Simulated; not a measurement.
Born–Oppenheimer molecular dynamics of C3H4 (7 atoms, charge 0, multiplicity 1). It starts from a relaxed structure.

These are results of RKS BLYP/6-31G, not measurements.

```
ensemble        : NVT, Langevin thermostat
time step       : 0.5 fs
steps asked     : 100
set temperature : 100 K
friction        : 0.01 /fs
seed            : 745073
```

First frame:

```xyz
7
Properties=species:S:1:pos:R:3
C -1.365 -0.693 -0.813
C -0.396 -0.211 -0.244
C 0.768 0.368 0.439
H -2.213 -1.114 -1.312
H 1.289 1.103 -0.200
H 0.475 0.888 1.369
H 1.504 -0.409 0.715
```

Task: What does the run give?

Result: The run went to its last step.

```json
{
 "steps done": "100",
 "time covered": "50 fs",
 "mean temperature over the second half": "77 K",
 "spread of the potential energy over the second half": "2.1 meV per atom",
 "mean potential energy of the second half above the start": "9.4 meV per atom"
}
```

The mean temperature of the second half is 23 % below the set value. A run of 0.05 ps of so small a system gives no equilibrium averages. Limits of this set-up: no polarisation functions.

Task: What happens to the structure?

Result: The same pairs are bonded in the first frame and the last. Pairs count as bonded within 1.25 times the sum of covalent radii (0.12 Å more for H–H). This is one draw of velocities; another would differ in detail.

Task: How do temperature and energy run in time?

Result: 
| time (fs) | T (K) | potential energy less start (eV) |
| --- | --- | --- |
| 0.0 | 86 | 0.000 |
| 4.0 | 53 | 0.044 |
| 8.0 | 45 | 0.057 |
| 12.0 | 61 | 0.041 |
| 16.0 | 51 | 0.049 |
| 20.0 | 62 | 0.044 |
| 24.0 | 87 | 0.039 |
| 28.0 | 98 | 0.044 |
| 32.0 | 86 | 0.063 |
| 36.0 | 74 | 0.081 |
| 40.0 | 63 | 0.076 |
| 44.0 | 83 | 0.058 |
| 48.0 | 73 | 0.072 |

Time of the run: 58 s on 1 CPU thread of a shared host.
